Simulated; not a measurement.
Basis-set extrapolation for C$_{6}$H$_{7}$N (`Cc1cccnc1`) (PBE0-D4/def2-TZVP geometry, frozen core). Multiplicity 1, RHF reference.

```json
{"": "HF", "def2-TZVPP": "-285.836065", "def2-QZVPP": "-285.848224"}
{"": "MP2 correlation", "def2-TZVPP": "-1.156535", "def2-QZVPP": "-1.230705"}
{"": "CCSD(T) correlation", "def2-TZVPP": "-1.244851", "def2-QZVPP": "not run"}
```

Energies in hartree. Use E(X) = E(∞) + A·exp(−7.88·√X) for Hartree–Fock and E(X) = E(∞) + B·X^(−2.97) for correlation, with X = 3 and 4, and add CCSD(T) minus MP2 of the smaller set to the MP2 limit.

Q: What is the CCSD(T) energy at the basis-set limit?

A: HF limit: -285.848224 + (-0.012159) × 0.13774 = -285.84990. MP2 limit: -1.230705 + (-0.074170) × 0.74074 = -1.28565. Higher-order term: -1.244851 − (-1.156535) = -0.08832. Total: -287.22387 hartree, 89.7 kcal/mol below CCSD(T)/def2-TZVPP.

Wall times of runs on this molecule (14 atoms): PBE0-D4/def2-QZVPP single point, 6.5 s; PBE0-D4/def2-TZVP vibrational analysis, 2.9 min. They ran on one NVIDIA H100 GPU, with 2 threads of AMD EPYC 7R13. The hosts and some GPUs were shared, so the times are rough. The program was a development build.
